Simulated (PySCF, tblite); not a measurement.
# C₄H₆O: deprotonation, NMR shifts, part 4 of 4

tblite 0.8.0 and PySCF 2.14.0. Atoms count from 0. The steps go on from the part before.

## Step 27: NMR shifts: GIAO PBE0/pcSseg-1

Job settings and geometry (Å):

```
{"job": {"kind": "nmr", "xc": "PBE0", "basis": "pcSseg-1", "pop": false}, "charge": 0, "multiplicity": 1}
C     -2.027453    -0.052081     0.274887
C     -0.812541    -0.264045    -0.240612
C      0.408842     0.332403     0.378530
C      1.718361     0.004637    -0.288480
O      0.345424     1.039747     1.361220
H     -2.136018     0.570399     1.168797
H     -2.927185    -0.484151    -0.170169
H     -0.680238    -0.884007    -1.133477
H      1.866137    -1.087266    -0.315633
H      2.549591     0.479356     0.246712
H      1.703750     0.349705    -1.335305
```

Level: GIAO PBE0/pcSseg-1 NMR shielding, non-relativistic, gas phase.

The program printed:

```text
coarse grid: 9152 points
cycle   1  E = -230.7708160257  dE =  5.683e-01  |g| = 7.805e-01  |ddm| = 2.869e+00
cycle   2  E = -230.3699423622  dE =  4.009e-01  |g| = 1.622e+00  |ddm| = 2.825e+00
cycle   3  E = -230.8900229289  dE = -5.201e-01  |g| = 1.547e-01  |ddm| = 2.255e+00
cycle   4  E = -230.8954386610  dE = -5.416e-03  |g| = 5.233e-02  |ddm| = 1.564e-01
cycle   5  E = -230.8960527277  dE = -6.141e-04  |g| = 1.341e-02  |ddm| = 4.563e-02
cycle   6  E = -230.8960895793  dE = -3.685e-05  |g| = 5.343e-03  |ddm| = 1.203e-02
cycle   7  E = -230.8960961687  dE = -6.589e-06  |g| = 1.464e-03  |ddm| = 4.524e-03
final grid: 88272 points
cycle   8  E = -230.9365964550  dE = -2.566e-06  |g| = 1.212e-02  |ddm| = 1.979e-02
cycle   9  E = -230.9365147798  dE =  8.168e-05  |g| = 2.403e-02  |ddm| = 2.911e-02
cycle  10  E = -230.9366250480  dE = -1.103e-04  |g| = 1.872e-03  |ddm| = 2.111e-02
cycle  11  E = -230.9366257988  dE = -7.508e-07  |g| = 2.794e-04  |ddm| = 1.416e-03
cycle  12  E = -230.9366258138  dE = -1.506e-08  |g| = 1.488e-04  |ddm| = 3.472e-04
cycle  13  E = -230.9366258194  dE = -5.583e-09  |g| = 1.724e-05  |ddm| = 1.255e-04
cycle  14  E = -230.9366258195  dE = -7.032e-11  |g| = 5.942e-06  |ddm| = 2.527e-05
converged SCF energy = -230.9366258195

GIAO shielding tensors (ppm)
atom      isotropic    diamagn.    paramagn.     s11        s22        s33       span
  0 C       46.008     254.007    -207.998    -73.875     36.983    174.917    248.792
  1 C       45.188     259.939    -214.751    -71.619     63.606    143.576    215.196
  2 C      -12.550     247.535    -260.085   -105.138    -34.877    102.366    207.504
  3 C      151.988     252.133    -100.144    132.988    135.804    187.173     54.185
  4 O     -309.675     401.237    -710.912   -890.396   -406.537    367.908   1258.303
  5 H       24.403      30.393      -5.990     21.832     23.579     27.797      5.965
  6 H       25.329      28.800      -3.471     22.900     25.123     27.963      5.063
  7 H       24.872      32.719      -7.848     21.170     24.152     29.293      8.123
  8 H       29.034      29.554      -0.520     26.310     28.349     32.444      6.133
  9 H       29.274      28.866       0.408     26.085     27.904     33.832      7.747
 10 H       29.034      29.504      -0.470     26.326     28.295     32.483      6.158
```

It took 4.5 s on 1 thread of AMD EPYC 9R14, shared host; peak memory 0.56 GiB.

No reference compound was run at this level, so shieldings alone are listed. Atoms listed in one row are averaged.

| atoms | environment | σ (ppm) |
| --- | --- | --- |
| C2 | ketone carbonyl carbon | -12.5 |
| C1 | α carbon of a C=C–C=O unit | 45.2 |
| C0 | β carbon of a C=C–C=O unit | 46.0 |
| C3 | methyl carbon α to a carbonyl | 152.0 |
| H5 | hydrogen on a β carbon of a C=C–C=O unit | 24.40 |
| H7 | hydrogen on an α carbon of a C=C–C=O unit | 24.87 |
| H6 | hydrogen on a β carbon of a C=C–C=O unit | 25.33 |
| H8, H9, H10 | hydrogen on a methyl carbon α to a carbonyl | 29.11 |
| O4 | ketone oxygen | -309.7 |

## Step 28: NMR shifts (C4H5O−, C=CC(=C)[O-]): GIAO PBE0/pcSseg-1

Job settings and geometry (Å):

```
{"job": {"kind": "nmr", "xc": "PBE0", "basis": "pcSseg-1", "pop": false}, "charge": -1, "multiplicity": 1}
C     -2.005042    -0.089908     0.261061
C     -0.773025    -0.146615    -0.267474
C      0.438866     0.438786     0.408110
C      1.625906     0.255027    -0.298761
O      0.282272     1.024385     1.516920
H     -2.133889     0.404415     1.230541
H     -2.879804    -0.518490    -0.239989
H     -0.614820    -0.637534    -1.237217
H      2.573139     0.632833     0.098852
H      1.636740    -0.269091    -1.259275
```

Level: GIAO PBE0/pcSseg-1 NMR shielding, non-relativistic, gas phase.

The program printed:

```text
coarse grid: 8536 points
cycle   1  E = -230.1214278377  dE =  5.601e-01  |g| = 8.864e-01  |ddm| = 2.836e+00
cycle   2  E = -229.1682157586  dE =  9.532e-01  |g| = 2.178e+00  |ddm| = 7.417e+00
cycle   3  E = -230.2702283047  dE = -1.102e+00  |g| = 3.262e-01  |ddm| = 6.958e+00
cycle   4  E = -230.2914244301  dE = -2.120e-02  |g| = 1.687e-01  |ddm| = 4.763e-01
cycle   5  E = -230.2978259489  dE = -6.402e-03  |g| = 5.779e-02  |ddm| = 1.937e-01
cycle   6  E = -230.2987359241  dE = -9.100e-04  |g| = 1.336e-02  |ddm| = 6.624e-02
cycle   7  E = -230.2987781192  dE = -4.220e-05  |g| = 5.006e-03  |ddm| = 1.844e-02
cycle   8  E = -230.2987845403  dE = -6.421e-06  |g| = 1.171e-03  |ddm| = 5.784e-03
final grid: 82904 points
cycle   9  E = -230.3397380360  dE = -3.745e-06  |g| = 1.147e-02  |ddm| = 2.145e-02
cycle  10  E = -230.3396664991  dE =  7.154e-05  |g| = 2.221e-02  |ddm| = 3.222e-02
cycle  11  E = -230.3397629487  dE = -9.645e-05  |g| = 2.435e-03  |ddm| = 2.444e-02
cycle  12  E = -230.3397644845  dE = -1.536e-06  |g| = 3.636e-04  |ddm| = 2.728e-03
cycle  13  E = -230.3397645110  dE = -2.650e-08  |g| = 1.296e-04  |ddm| = 4.615e-04
cycle  14  E = -230.3397645157  dE = -4.750e-09  |g| = 1.283e-05  |ddm| = 1.570e-04
cycle  15  E = -230.3397645158  dE = -5.355e-11  |g| = 2.384e-06  |ddm| = 2.443e-05
converged SCF energy = -230.3397645158

GIAO shielding tensors (ppm)
atom      isotropic    diamagn.    paramagn.     s11        s22        s33       span
  0 C       80.001     254.771    -174.770    -29.131     98.608    170.527    199.658
  1 C       27.086     258.107    -231.020    -97.262     42.046    136.475    233.738
  2 C       13.080     241.618    -228.539    -91.963     22.987    108.215    200.178
  3 C      115.841     256.683    -140.841     45.637    134.879    167.008    121.372
  4 O       52.194     404.016    -351.822   -157.994    -72.561    387.136    545.130
  5 H       25.922      31.719      -5.797     24.228     24.581     28.957      4.729
  6 H       27.329      30.615      -3.286     24.798     26.949     30.240      5.441
  7 H       25.174      33.872      -8.698     21.206     24.640     29.677      8.471
  8 H       28.639      31.743      -3.104     26.309     26.911     32.697      6.388
  9 H       28.712      33.530      -4.818     26.386     26.766     32.985      6.599
```

Wall time 3.9 s (1 thread of AMD EPYC 9R14, shared host); peak memory 0.54 GiB.

No reference compound was run at this level, so shieldings alone are listed.

| atoms | environment | σ (ppm) |
| --- | --- | --- |
| C2 | fully substituted alkene carbon | 13.1 |
| C1 | alkene CH | 27.1 |
| C0 | terminal =CH2 carbon | 80.0 |
| C3 | terminal =CH2 carbon | 115.8 |
| H7 | hydrogen on an alkene CH | 25.17 |
| H5 | hydrogen on a terminal =CH2 carbon | 25.92 |
| H6 | hydrogen on a terminal =CH2 carbon | 27.33 |
| H8 | hydrogen on a terminal =CH2 carbon | 28.64 |
| H9 | hydrogen on a terminal =CH2 carbon | 28.71 |
| O4 | oxygen bonded to C | 52.2 |

## Step 29: NMR shifts (C₄H₅O−, C=C=C(C)[O-]): GIAO PBE0/pcSseg-1

Job settings and geometry (Å):

```
{"job": {"kind": "nmr", "xc": "PBE0", "basis": "pcSseg-1", "pop": false}, "charge": -1, "multiplicity": 1}
C     -1.916782    -0.189936     0.379355
C     -0.848114     0.389598    -0.157912
C      0.429944     0.854859     0.101950
C      1.553209    -0.147035    -0.191414
O      0.773771     2.016360     0.449055
H     -1.987319    -0.465075     1.453051
H     -2.826234    -0.424361    -0.201140
H      1.178273    -1.143921    -0.472402
H      2.184323    -0.230575     0.710575
H      2.193631     0.237465    -1.004026
```

Level: GIAO PBE0/pcSseg-1 NMR shielding, non-relativistic, gas phase.

The program printed:

```text
coarse grid: 8536 points
cycle   1  E = -230.1026857872  dE =  5.555e-01  |g| = 8.683e-01  |ddm| = 2.846e+00
cycle   2  E = -229.4153579193  dE =  6.873e-01  |g| = 1.944e+00  |ddm| = 5.170e+00
cycle   3  E = -230.2420977936  dE = -8.267e-01  |g| = 3.398e-01  |ddm| = 4.576e+00
cycle   4  E = -230.2688558595  dE = -2.676e-02  |g| = 1.356e-01  |ddm| = 5.076e-01
cycle   5  E = -230.2728377268  dE = -3.982e-03  |g| = 5.231e-02  |ddm| = 1.626e-01
cycle   6  E = -230.2734777675  dE = -6.400e-04  |g| = 1.205e-02  |ddm| = 4.636e-02
cycle   7  E = -230.2735069828  dE = -2.922e-05  |g| = 4.834e-03  |ddm| = 1.436e-02
cycle   8  E = -230.2735132869  dE = -6.304e-06  |g| = 8.691e-04  |ddm| = 7.245e-03
final grid: 82904 points
cycle   9  E = -230.3141651130  dE = -1.450e-06  |g| = 1.153e-02  |ddm| = 2.268e-02
cycle  10  E = -230.3140835096  dE =  8.160e-05  |g| = 2.322e-02  |ddm| = 3.191e-02
cycle  11  E = -230.3141911261  dE = -1.076e-04  |g| = 2.112e-03  |ddm| = 2.427e-02
cycle  12  E = -230.3141921692  dE = -1.043e-06  |g| = 2.917e-04  |ddm| = 2.276e-03
cycle  13  E = -230.3141921833  dE = -1.406e-08  |g| = 1.340e-04  |ddm| = 3.816e-04
cycle  14  E = -230.3141921882  dE = -4.857e-09  |g| = 1.749e-05  |ddm| = 1.675e-04
cycle  15  E = -230.3141921882  dE = -7.185e-11  |g| = 6.972e-06  |ddm| = 2.789e-05
converged SCF energy = -230.3141921882

GIAO shielding tensors (ppm)
atom      isotropic    diamagn.    paramagn.     s11        s22        s33       span
  0 C      108.530     254.958    -146.428     36.698    134.711    154.182    117.484
  1 C      -71.795     266.459    -338.254   -222.168    -72.009     78.793    300.961
  2 C       16.303     243.942    -227.639    -82.543     32.135     99.315    181.858
  3 C      155.726     251.628     -95.903    132.091    151.975    183.110     51.019
  4 O      -18.119     400.781    -418.900   -412.538    -16.706    374.886    787.424
  5 H       25.715      31.255      -5.540     22.917     23.990     30.237      7.319
  6 H       26.899      30.434      -3.535     24.142     25.853     30.704      6.562
  7 H       29.962      31.653      -1.691     26.560     29.256     34.070      7.510
  8 H       30.222      30.874      -0.653     28.470     28.784     33.411      4.942
  9 H       29.860      30.360      -0.500     27.823     28.092     33.664      5.841
```

It took 3.9 s on 1 thread of AMD EPYC 9R14, shared host; peak memory 0.54 GiB.

No reference compound was run at this level, so shieldings alone are listed. Atoms listed in one row are averaged.

| atoms | environment | σ (ppm) |
| --- | --- | --- |
| C1 | central carbon of an allene | -71.8 |
| C2 | terminal carbon of a cumulated C=C=C unit | 16.3 |
| C0 | terminal carbon of a cumulated C=C=C unit | 108.5 |
| C3 | allylic methyl carbon | 155.7 |
| H5, H6 | hydrogen on a terminal carbon of a cumulated C=C=C unit | 26.31 |
| H7, H8, H9 | hydrogen on an allylic methyl carbon | 30.01 |
| O4 | oxygen bonded to C | -18.1 |

## Step 30: Spectra of the species

Job settings and geometry (Å):

```
{"job": {"kind": "ac", "geom": {"xc": "PBE0", "basis": "ma-def2-SVP", "d3": "d3bj", "grid": 1}, "hess": 1, "level": {"xc": "wB97X", "basis": "ma-def2-TZVP", "d3": "d3bj", "solvents": ["ethanol"]}, "spectra": true}, "charge": 0, "multiplicity": 1}
C     -2.027453    -0.052081     0.274887
C     -0.812541    -0.264045    -0.240612
C      0.408842     0.332403     0.378530
C      1.718361     0.004637    -0.288480
O      0.345424     1.039747     1.361220
H     -2.136018     0.570399     1.168797
H     -2.927185    -0.484151    -0.170169
H     -0.680238    -0.884007    -1.133477
H      1.866137    -1.087266    -0.315633
H      2.549591     0.479356     0.246712
H      1.703750     0.349705    -1.335305
```

The program printed:

```text
nmr C=CC(C)=O +0: GIAO PBE0/pcSseg-1 NMR shielding, non-relativistic, gas phase
nmr C=CC(=C)[O-] -1: GIAO PBE0/pcSseg-1 NMR shielding, non-relativistic, gas phase
nmr C=C=C(C)[O-] -1: GIAO PBE0/pcSseg-1 NMR shielding, non-relativistic, gas phase
```

It took 12 s on 1 thread of AMD EPYC 9R14, shared host; peak memory 0.54 GiB.

This step only lists the spectra that were run on the species above.

## Step 31: What came out

The summary covers parts 1 to 4.

```
                                                              quantity                                                                                  value
                             strongest single infrared mode (GFN2-xTB)                                                                  1746 cm⁻¹, 230 km/mol
                                          zero-point energy (GFN2-xTB)                                                                          54.7 kcal/mol
                                                           point group                                                                                     Cs
                                  rotational constants (main isotopes)                                                                  10.27, 4.00, 2.93 GHz
                   ΔH of deprotonation, C3 (wB97X-D3(BJ)/ma-def2-TZVP)                                                                          1538.3 kJ/mol
                   ΔH of deprotonation, C1 (wB97X-D3(BJ)/ma-def2-TZVP)                                                                          1603.0 kJ/mol
                   ΔH of deprotonation, C0 (wB97X-D3(BJ)/ma-def2-TZVP)                                                                          1664.8 kJ/mol
shieldings of C, H (PBE0/pcSseg-1, a mean where the table joins atoms)  C2 -12.5, C1 45.2, C0 46.0, C3 152.0, H5 24.4, H7 24.9, H6 25.3, H8 29.1 ppm and more
```

What this shows: No mode is imaginary among the 27: a minimum at this level. The strongest single mode, at 1746 cm⁻¹, moves mainly C2 and O4. GFN2-xTB is a fitted tight-binding method: band positions and strengths are rough. Its intensities can rank the bands wrongly. Relaxing lowered the energy by 0.034 eV in 2 steps; the close pair that moved most is C0–H5, from 1.078 to 1.095 Å (PBE0/ma-def2-SVP). At wB97X-D3(BJ)/ma-def2-TZVP the ΔH of deprotonation runs from 1538.3 kJ/mol (C3) to 1664.8 kJ/mol (C0). At PBE0/pcSseg-1: Shielding is most anisotropic at O4 (span 1258 ppm, paramagnetic term -711 ppm).
